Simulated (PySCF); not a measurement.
# Ways to converge the SCF of Cl2⁺, part 2 of 2

PySCF 2.14.0; each run moves one setting of the base script, with the edits that it forces. The steps go on from the part before.

**5. Initial guess atom**

Edit 3 changes initial guess: minao → atom.

The input, input.py:

```python
from pyscf import gto, scf, mcscf

mol = gto.M(
    atom='Cl 0 0 0; Cl 0 0 2.142',
    basis='lanl2dz',
    ecp={'Cl': 'lanl2dz'},
    charge=1,
    spin=1,
    verbose=4,
)
mf = scf.ROHF(mol)
mf = mf.density_fit(auxbasis='def2-universal-jkfit')
mf.init_guess = 'atom'
mf.kernel()
mc = mcscf.CASCI(mf, 4, 5)
mc.kernel()
mc.analyze()
mf.dip_moment()
print('orbital energies (hartree):', mf.mo_energy[..., max(0, mol.nelec[1]-3):mol.nelec[0]+3].round(4))
```

The run is started by

```console
$ python input.py
```

The log of the run:

```text
[... 22 set-up lines left out, the same as in an earlier log ...]
initial guess = atom
[... 4 set-up lines left out, the same as in an earlier log ...]
diis_space = 8
[... 7 set-up lines left out, the same as in an earlier log ...]
Initial guess from the superposition of atomic densities.
Spherically averaged atomic HF for {'Cl'}
[... 1 set-up line left out, the same as in an earlier log ...]
******** <class 'pyscf.scf.atom_hf.AtomSphAverageRHF'> ********
method = AtomSphAverageRHF
[... 5 set-up lines left out, the same as in an earlier log ...]
diis_space = 8
[... 4 set-up lines left out, the same as in an earlier log ...]
direct_scf = True
direct_scf_tol = 1e-13
atom = Cl
[... 1 set-up line left out, the same as in an earlier log ...]
Initial guess from minao.
init E= -12.6367203100985
cycle= 1 E= -14.4576853157759  delta_E= -1.82  |g|=    0  |ddm|= 3.21
cycle= 2 E= -14.4830801787306  delta_E= -0.0254  |g|=    0  |ddm|= 0.357
cycle= 3 E= -14.4836009932143  delta_E= -0.000521  |g|=    0  |ddm|= 0.0427
cycle= 4 E= -14.483601404462  delta_E= -4.11e-07  |g|=    0  |ddm|= 0.00109
cycle= 5 E= -14.4836014044883  delta_E= -2.63e-11  |g|=    0  |ddm|= 5.95e-06
Extra cycle  E= -14.483601404495  delta_E= -6.73e-12  |g|=    0  |ddm|= 5.68e-06
Atomic HF for atom  Cl  converged. SCF energy = -14.483601404495

******** <class 'pyscf.df.df.DF'> ********
auxbasis = def2-universal-jkfit
init E= -29.2693865344726
  HOMO = -0.376575947846376  LUMO = -0.172129163918134  gap/eV = 5.56328
cycle= 1 E= -28.8534001016236  delta_E= 0.416  |g|= 0.319  |ddm|= 0.969
  HOMO = -0.684844516193055  LUMO = -0.402614997292239  gap/eV = 7.67986
cycle= 2 E= -28.8905799683829  delta_E= -0.0372  |g|= 0.0379  |ddm|= 0.305
  HOMO = -0.637323973185226  LUMO = -0.352374413281113  gap/eV = 7.75387
cycle= 3 E= -28.8910981146469  delta_E= -0.000518  |g|= 0.00678  |ddm|= 0.0296
  HOMO = -0.636988481803562  LUMO = -0.352158360854019  gap/eV = 7.75062
cycle= 4 E= -28.8911226666858  delta_E= -2.46e-05  |g|= 0.000353  |ddm|= 0.00723
  HOMO = -0.637059068113653  LUMO = -0.352289495467992  gap/eV = 7.74897
cycle= 5 E= -28.8911227191928  delta_E= -5.25e-08  |g|= 4.58e-05  |ddm|= 0.000361
  HOMO = -0.637055881671092  LUMO = -0.352279788158693  gap/eV = 7.74915
cycle= 6 E= -28.8911227202762  delta_E= -1.08e-09  |g|= 2.32e-06  |ddm|= 5.56e-05
  HOMO = -0.637055404941022  LUMO = -0.352280912486545  gap/eV = 7.74911
cycle= 7 E= -28.8911227202785  delta_E= -2.39e-12  |g|= 1.19e-07  |ddm|= 2.69e-06
  HOMO = -0.637055455041206  LUMO = -0.35228081084587  gap/eV = 7.74911
Extra cycle  E= -28.8911227202786  delta_E= -1.42e-14  |g|= 2.59e-08  |ddm|= 1.16e-07
converged SCF energy = -28.8911227202786

******** <class 'pyscf.mcscf.df.DFCASCI'> ********
CAS (3e+2e, 4o), ncore = 4, nvir = 8
natorb = False
canonicalization = True
sorting_mo_energy = False
******** <class 'pyscf.fci.direct_spin1.FCISolver'> ********
max. cycles = 200
conv_tol = 1e-08
davidson only = False
linear dependence = 1e-12
level shift = 0.001
max iter space = 12
nroots = 1
pspace_size = 400
spin = None
DFCASCI/DFCASSCF: density fitting for JK matrix and 2e integral transformation
Density matrix diagonal elements [1.99594634 1.98958122 1.         0.01447243]
CASCI converged
CASCI E = -28.8932678433719  E(CI) = -7.60729316293983  S^2 = 0.7500000
Natural occ [1.99594634 1.98958122 1.         0.01447243]
Natural orbital (expansion on meta-Lowdin AOs) in CAS space
               #1        #2        #3        #4
0 Cl 3s          0.00000  -0.00000   0.00000   0.09171
0 Cl 4s          0.00000  -0.00000   0.00000  -0.02000
0 Cl 3px         0.61439   0.17622   0.63748   0.00000
0 Cl 3py        -0.17029   0.63577  -0.17669   0.00000
0 Cl 3pz        -0.00000   0.00000  -0.00000   0.64207
0 Cl 4px         0.29471   0.06796   0.24073   0.00000
0 Cl 4py        -0.08168   0.24521  -0.06672   0.00000
0 Cl 4pz        -0.00000   0.00000  -0.00000   0.28095
1 Cl 3s          0.00000  -0.00000   0.00000  -0.09171
1 Cl 4s         -0.00000  -0.00000  -0.00000   0.02000
1 Cl 3px         0.61439  -0.17622  -0.63748  -0.00000
1 Cl 3py        -0.17029  -0.63577   0.17669  -0.00000
1 Cl 3pz         0.00000  -0.00000  -0.00000   0.64207
1 Cl 4px         0.29471  -0.06796  -0.24073  -0.00000
1 Cl 4py        -0.08168  -0.24521   0.06672  -0.00000
1 Cl 4pz         0.00000  -0.00000   0.00000   0.28095
<mo_coeff-mcscf|mo_coeff-hf>  1      1        1.00000000
<mo_coeff-mcscf|mo_coeff-hf>  2      2        1.00000000
<mo_coeff-mcscf|mo_coeff-hf>  3      3        1.00000000
<mo_coeff-mcscf|mo_coeff-hf>  4      4        1.00000000
<mo_coeff-mcscf|mo_coeff-hf>  5      5        1.00000000
<mo_coeff-mcscf|mo_coeff-hf>  6      6        1.00000000
<mo_coeff-mcscf|mo_coeff-hf>  7      7        1.00000000
<mo_coeff-mcscf|mo_coeff-hf>  8      8        1.00000000
<mo_coeff-mcscf|mo_coeff-hf>  9      9        1.00000000
<mo_coeff-mcscf|mo_coeff-hf>  10     10       1.00000000
<mo_coeff-mcscf|mo_coeff-hf>  11     11       1.00000000
<mo_coeff-mcscf|mo_coeff-hf>  12     12       1.00000000
<mo_coeff-mcscf|mo_coeff-hf>  13     13       1.00000000
<mo_coeff-mcscf|mo_coeff-hf>  14     14       1.00000000
<mo_coeff-mcscf|mo_coeff-hf>  15     15       1.00000000
<mo_coeff-mcscf|mo_coeff-hf>  16     16       1.00000000
** Largest CI components **
  [alpha occ-orbitals] [beta occ-orbitals]            CI coefficient
  [0 1 2]              [0 1]                           0.996375323069
 ** Mulliken pop on meta-lowdin orthogonal AOs  **
 ** Mulliken pop  **
pop of  0 Cl 3s           1.89840
pop of  0 Cl 4s           0.08686
pop of  0 Cl 3px          1.28066
pop of  0 Cl 3py          1.66228
pop of  0 Cl 3pz          0.87911
pop of  0 Cl 4px          0.25276
pop of  0 Cl 4py          0.29706
pop of  0 Cl 4pz          0.14287
pop of  1 Cl 3s           1.89840
pop of  1 Cl 4s           0.08686
pop of  1 Cl 3px          1.28066
pop of  1 Cl 3py          1.66228
pop of  1 Cl 3pz          0.87911
pop of  1 Cl 4px          0.25276
pop of  1 Cl 4py          0.29706
pop of  1 Cl 4pz          0.14287
 ** Mulliken atomic charges  **
charge of    0Cl =      0.50000
charge of    1Cl =      0.50000
Mulliken spin population analysis on meta-Lowdin AOs:
 ** Mulliken pop on meta-lowdin orthogonal AOs  **
 ** Mulliken pop  **
pop of  0 Cl 3s          -0.00000
pop of  0 Cl 4s           0.00000
pop of  0 Cl 3px          0.40638
pop of  0 Cl 3py          0.03122
pop of  0 Cl 3pz         -0.00000
pop of  0 Cl 4px          0.05795
pop of  0 Cl 4py          0.00445
pop of  0 Cl 4pz          0.00000
pop of  1 Cl 3s           0.00000
pop of  1 Cl 4s           0.00000
pop of  1 Cl 3px          0.40638
pop of  1 Cl 3py          0.03122
pop of  1 Cl 3pz          0.00000
pop of  1 Cl 4px          0.05795
pop of  1 Cl 4py          0.00445
pop of  1 Cl 4pz         -0.00000
 ** Mulliken atomic charges  **
charge of    0Cl =      6.50000
charge of    1Cl =      6.50000
spop of 0 Cl 3s        -0.00000
spop of 0 Cl 4s         0.00000
spop of 0 Cl 3px        0.40638
spop of 0 Cl 3py        0.03122
spop of 0 Cl 3pz       -0.00000
spop of 0 Cl 4px        0.05795
spop of 0 Cl 4py        0.00445
spop of 0 Cl 4pz        0.00000
spop of 1 Cl 3s         0.00000
spop of 1 Cl 4s         0.00000
spop of 1 Cl 3px        0.40638
spop of 1 Cl 3py        0.03122
spop of 1 Cl 3pz        0.00000
spop of 1 Cl 4px        0.05795
spop of 1 Cl 4py        0.00445
spop of 1 Cl 4pz       -0.00000
Mulliken atomic spins:
spin of  0Cl =      0.50000
spin of  1Cl =      0.50000

WARN: System has nonzero charge 1; the dipole moment is origin-dependent.
Location of origin: [0. 0. 0.]

Dipole moment(X, Y, Z, Debye):  0.00000,  0.00000,  5.14423
orbital energies (hartree): [-0.8751 -0.8387 -0.7936 -0.6371 -0.3523  0.5238  0.5272]
```

Wall time 0.91 s (1 thread, shared host).

This run: E(SCF) = -28.891123 Eh (no change), 7 cycles, E(CAS) − E(SCF) = -0.00215 Eh.

Natural occupations of the active orbitals: 2.00, 1.99, 1.00, 0.01. All lie within 0.1 of a whole number.

**6. All runs together**

The summary covers parts 1 to 2.

```tsv
run	E(SCF) (hartree)	from base (eV)	cycles	after the SCF
base	-28.891123	0	7	CASCI correlation -0.058 eV
DIIS space 12	-28.891123	0.0000	7	CASCI correlation -0.058 eV
DIIS space 20	-28.891123	0.0000	7	CASCI correlation -0.058 eV
initial guess atom	-28.891123	0.0000	7	CASCI correlation -0.058 eV
```

Wall time on 1 thread, shared host, start-up included: base 1 s; DIIS space 12 0.9 s; DIIS space 20 0.9 s; initial guess atom 0.91 s.

Distance from each run's final energy (log10 hartree) by cycle:

```tsv
run	cycle 1	cycle 2	cycle 3	cycle 5	cycle 8	cycle 12
base	-0.9	-2.9	-4.5	-8.8	done	done
DIIS space 12	-0.9	-2.9	-4.5	-8.8	done	done
DIIS space 20	-0.9	-2.9	-4.5	-8.8	done	done
initial guess atom	-1.4	-3.3	-4.6	-9.0	done	done
```

In words: The SCF energy stays the same, to the digits that matter, with DIIS space 12 or DIIS space 20 or initial guess atom. With DIIS space 12, DIIS space 20, initial guess atom the path hardly changes: 7 cycles against 7. The cycles with DIIS space 12 or DIIS space 20 repeat those of the base digit for digit, so the setting never acted.
